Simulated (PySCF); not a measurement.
**CH3O− (SMILES C[O-]): B2PLYP/STO-3G**

What is the vertical singlet–triplet gap of CH3O− at B2PLYP/STO-3G? Input form: a Python script.

The calculation is run with PySCF 2.14.0.

12 further runs of the same task are left out: 4 that didn't finish, 8 set aside as unsound or not needed.

## Step 1: Starting point

CH3O−: 5 atoms, total charge -1, spin state singlet. SMILES: `C[O-]`. Geometry: relaxed at PBE0-D4/def2-TZVPD.

Bond lengths: C1–O2 1.328 Å, C1–H3 1.137 Å, C1–H4 1.137 Å, C1–H5 1.137 Å. Angles: O2–C1–H3 115.8°, O2–C1–H4 115.8°, O2–C1–H5 115.8°, H3–C1–H4 102.5°, H3–C1–H5 102.5°, H4–C1–H5 102.5°.

## Step 2: The energy at B2PLYP/STO-3G

The input, mol.xyz:

```xyz
5
CH3O
C      0.023600    -0.019000    -0.005800
O      1.039000    -0.838200    -0.254900
H     -1.013900    -0.475800    -0.098000
H     -0.049300     0.896000    -0.677200
H      0.000600     0.437000     1.035800
```

The input, job.py:

```python
from pyscf import gto, dft, mp

mol = gto.Mole()
mol.atom = 'mol.xyz'
mol.max_memory = 1860
mol.verbose = 3
mol.basis = 'sto-3g'
mol.charge = -1
mol.build()

mf = dft.RKS(mol)
mf.xc = '0.53*HF + 0.47*B88, 0.73*LYP'
mf.grids.level = 5
mf.conv_tol = 1e-10
mf.kernel()
if not mf.converged:
    mf = mf.newton().run(mf.mo_coeff, mf.mo_occ)

pt = mp.MP2(mf, frozen=2).run()
e_final = mf.e_tot + 0.27 * pt.e_corr
print('PT2 part  %.8f' % (0.27 * pt.e_corr))
print('Final energy', e_final)
```

On the command line:

```console
$ OMP_NUM_THREADS=1 python job.py
```

Standard output:

```text
converged SCF energy = -113.133296592788
E(RMP2) = -113.248847973103  E_corr = -0.115551380314939
E(SCS-RMP2) = -113.254928931144  E_corr = -0.121632338356027
PT2 part  -0.03119887
Final energy -113.16449546547337
```

It took 2.1 s on 1 thread of Arm Neoverse V1, shared host; peak memory 0.17 GiB.

## Step 3: The triplet, same level

The input, input.py:

```python
from pyscf import gto, dft, mp

mol = gto.M(
    atom='''
C    0.023600  -0.019000  -0.005800
O    1.039000  -0.838200  -0.254900
H   -1.013900  -0.475800  -0.098000
H   -0.049300   0.896000  -0.677200
H    0.000600   0.437000   1.035800
''',
    verbose=3,
    basis='sto-3g',
    charge=-1,
    spin=2,
    max_memory=1860,
)

ks = dft.UKS(mol)
ks.xc = '0.53*HF + 0.47*B88, 0.73*LYP'
ks.conv_tol = 1e-10
ks.grids.level = 5
ks.kernel()
if not ks.converged:
    ks = ks.newton().run(ks.mo_coeff, ks.mo_occ)

pt = mp.MP2(ks, frozen=2).run()
e_tot = ks.e_tot + 0.27 * pt.e_corr
print('PT2 part  %.8f' % (0.27 * pt.e_corr))
print('Final energy', e_tot)
```

On the command line:

```console
$ OMP_NUM_THREADS=1 python input.py
```

Standard output:

```text
WARN: HOMO 0.425432519145061 >= LUMO -0.252665059638265

WARN: HOMO 0.743159354417618 >= LUMO 0.652658554030953

WARN: HOMO 0.723930009817598 >= LUMO 0.497804986718941

WARN: HOMO 0.680606604766447 >= LUMO 0.499557841818685

WARN: HOMO 0.685929573125416 >= LUMO 0.504431374655483

WARN: HOMO 0.683689264004373 >= LUMO 0.500890694803054

WARN: HOMO 0.64447597500483 >= LUMO 0.514807504490448

WARN: HOMO 0.625604490238219 >= LUMO 0.521100218730495

WARN: HOMO 0.625498043148219 >= LUMO 0.520475909367649

WARN: HOMO 0.624125854714075 >= LUMO 0.520490272502793

WARN: HOMO 0.612699350685254 >= LUMO 0.52143700736703

WARN: HOMO 0.638801383362844 >= LUMO 0.516753030781924

WARN: HOMO 0.642605861677493 >= LUMO 0.515535922890158

WARN: HOMO 0.663493624798964 >= LUMO 0.509203147645206

WARN: HOMO 0.693691560964391 >= LUMO 0.497597366590244

WARN: HOMO 0.693536323805106 >= LUMO 0.497783034819018

WARN: HOMO 0.693775187780266 >= LUMO 0.498385899146577

WARN: HOMO 0.693873015468952 >= LUMO 0.499055396777267

WARN: HOMO 0.694792291967373 >= LUMO 0.499965228950575

WARN: HOMO 0.694683770840321 >= LUMO 0.504392467196963

WARN: HOMO 0.694842311575156 >= LUMO 0.501143207512805

WARN: HOMO 0.694918179691115 >= LUMO 0.492182964634708

WARN: HOMO 0.693408811939102 >= LUMO 0.486081872026212

WARN: HOMO 0.694063597047492 >= LUMO 0.483066199652402

WARN: HOMO 0.693931865999198 >= LUMO 0.481706107823587

WARN: HOMO 0.694120776018269 >= LUMO 0.480183393956278

WARN: HOMO 0.694377581949015 >= LUMO 0.480854460555556

WARN: HOMO 0.694264053550025 >= LUMO 0.480334911923353

WARN: HOMO 0.694251619309176 >= LUMO 0.480409067089157

WARN: HOMO 0.694241855145204 >= LUMO 0.480443264750083

WARN: HOMO 0.694250953509826 >= LUMO 0.480502604666376

WARN: HOMO 0.694233649676645 >= LUMO 0.480449082338237

WARN: HOMO 0.694233048529104 >= LUMO 0.480225722474386

WARN: HOMO 0.694220929547176 >= LUMO 0.480127389904253

WARN: HOMO 0.694206734701201 >= LUMO 0.480413448923786

WARN: HOMO 0.694223067561645 >= LUMO 0.480482977857662

WARN: HOMO 0.694217178965642 >= LUMO 0.480510206794086

WARN: HOMO 0.694216819734978 >= LUMO 0.480494814778247

WARN: HOMO 0.694218720429604 >= LUMO 0.480491199310219

WARN: HOMO 0.694218309900085 >= LUMO 0.480480673342252

WARN: HOMO 0.694218607612981 >= LUMO 0.480480323775478

converged SCF energy = -112.714502492715  <S^2> = 2.0079443  2S+1 = 3.0052915
E(UMP2) = -112.802816353795  E_corr = -0.0883138610799127
E(SCS-UMP2) = -112.81252194287  E_corr = -0.0980194501547442
PT2 part  -0.02384474
Final energy -112.73834723520699
```

Run time: 9.6 s. Hardware: 1 thread of Arm Neoverse V1, shared host; peak memory 0.18 GiB.

## Step 4: What came out

Level: B2PLYP/STO-3G, 2 core orbitals frozen.

| quantity | value |
| --- | --- |
| singlet: total energy | -113.16450 Eh |
| singlet: HOMO energy (SCF part's orbitals) | 7.19 eV |
| singlet: LUMO energy (SCF part's orbitals) | 23.12 eV |
| singlet: HOMO–LUMO gap (to an unbound level, set by the basis) | 15.93 eV |
| triplet: total energy | -112.73835 Eh |
| triplet: HOMO energy (SCF part's orbitals) (highest over α and β) | 18.89 eV |
| triplet: ⟨S²⟩ | 2.008 |
| vertical energy of the triplet above the singlet | 11.596 eV |

At this shape the triplet lies 11.60 eV (1119 kJ/mol) above the singlet. For an anion a state so high probably lies above electron detachment. In a minimal basis such a difference can be off by several eV, whatever the method. Mulliken charges (singlet) run from -0.61 on O2 to -0.07 on C1. The HOMO (singlet) lies at positive energy, 7.19 eV; only total energies tell whether the electron is bound. Mulliken charges (triplet) run from -0.29 on O2 to -0.11 on H3; they depend strongly on the basis. The HOMO (triplet) lies at positive energy, 18.89 eV; only total energies tell whether the electron is bound.
